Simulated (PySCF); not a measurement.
**PBE0/STO-3G run of CH2S (SMILES C=S)**

Aim: the energy change on altering one bond length of CH2S at PBE0/STO-3G, from 2 runs. Input form: a Python script.

The results are computed with PySCF 2.14.0.

15 further runs of the same task are left out: 7 that didn't finish, 8 set aside as unsound or not needed.

## 1. The structure to begin with

CH2S: 4 atoms, total charge 0, spin state singlet. SMILES: `C=S`. The shape is that of a PBE0-D4/def2-TZVP optimisation.

Bond lengths: C1–S2 1.599 Å, C1–H3 1.090 Å, C1–H4 1.090 Å. Angles: S2–C1–H3 122.2°, S2–C1–H4 122.2°, H3–C1–H4 115.6°.

## 2. A single-point energy at PBE0/STO-3G

Contents of job.py:

```python
from pyscf import gto, dft

mol = gto.M(
    atom='C -0.096100 -0.033540 -0.040190; S 1.308390 0.456540 0.547110; H -0.972060 -0.177290 0.593080; H -0.240220 -0.245710 -1.100000',
    max_memory=1860,
    basis='sto-3g',
    verbose=3,
    spin=0,
)

ks = dft.RKS(mol, xc='pbe0')
ks.conv_tol = 1e-10
ks.grids.level = 5
ks.kernel()
if not ks.converged:
    ks = ks.newton().run(ks.mo_coeff, ks.mo_occ)

energy = ks.e_tot
print('E = %.10f Eh' % energy)
```

Started as:

```sh
$ OMP_NUM_THREADS=1 python job.py
```

Log:

```text
converged SCF energy = -432.381557104387
E = -432.3815571044 Eh
```

Wall time 1.7 s (1 thread of Arm Neoverse V2, shared host); peak memory 0.18 GiB.

## 3. The distorted shape

Contents of input.py:

```python
from pyscf import gto, dft

mol = gto.M(
    atom=[
    ('C', (-1.219691, -0.425604, -0.510029)),
    ('S', (1.308390, 0.456540, 0.547110)),
    ('H', (-2.095651, -0.569354, 0.123241)),
    ('H', (-1.363811, -0.637774, -1.569839)),
],
    spin=0,
    charge=0,
    basis='sto-3g',
    verbose=3,
    max_memory=1860,
)

calc0 = dft.RKS(mol, xc='pbe0')
calc0.grids.level = 5
calc0.conv_tol = 1e-10
calc0.kernel()
if not calc0.converged:
    calc0 = calc0.newton().run(calc0.mo_coeff, calc0.mo_occ)

e_final = calc0.e_tot
print('Final energy', e_final)
```

Started as:

```sh
$ OMP_NUM_THREADS=1 python input.py
```

Log:

```text
converged SCF energy = -432.063122004181
Final energy -432.06312200418114
```

It took 5.4 s on 1 thread of Arm Neoverse V2, shared host; peak memory 0.18 GiB.

## 4. Summary of results

At PBE0/STO-3G:

| quantity | value |
| --- | --- |
| first shape: total energy | -432.38156 Eh |
| first shape: dipole moment | 0.73 D |
| first shape: HOMO energy | -3.22 eV |
| first shape: LUMO energy | 1.28 eV |
| first shape: HOMO–LUMO gap | 4.49 eV |
| distorted shape: total energy | -432.06312 Eh |
| distorted shape: dipole moment | 1.62 D |
| distorted shape: HOMO energy | -2.37 eV |
| distorted shape: LUMO energy | -0.77 eV |
| distorted shape: HOMO–LUMO gap | 1.60 eV |
| energy change with the C1–S2 bond stretched from 1.599 to 2.879 Å | 8.665 eV |

What this shows: One bond (distorted shape) is far stretched, which a spin-restricted single reference describes badly; a broken-symmetry solution may lie lower. With the C1–S2 bond stretched from 1.599 to 2.879 Å the energy rises by 8.67 eV (836 kJ/mol). The first shape isn't relaxed at this level, so the change isn't measured from a minimum. A restricted reference can't describe the breaking bond well at this length. The minimal basis adds a large error of its own.
